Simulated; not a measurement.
Input:

Input:
```yaml
crystal:
  periodic: [false, false, false]
  atoms:
    - {symbol: C, position_ang: [-0.00957936, 0.00763515, -1.26573338]}
    - {symbol: C, position_ang: [0.00126974, -0.00101203, 0.16777228]}
    - {symbol: N, position_ang: [0.00988189, -0.00787628, 1.30570700]}
    - {symbol: H, position_ang: [0.00633831, 1.04329069, -1.61633999]}
    - {symbol: H, position_ang: [0.87344293, -0.52304743, -1.63235089]}
    - {symbol: H, position_ang: [-0.91661809, -0.49088277, -1.61860927]}
    - {symbol: H, position_ang: [0.01752135, -0.01396524, 2.31511772]}
basis:
  gaussian:
    orbitals: def2-TZVPD
hamiltonian:
  xc: {name: B2GP-PLYP}
total_charge: 1
magnetization: {spin_polarized: false}
correlation: {electrons: outside_noble_gas}
```

Problem. What final total energy does it print?

Solution. -132.97304 Eh (B2GP-PLYP/def2-TZVPD). The basis has 147 functions.

It need not be the lowest isomer of its formula.
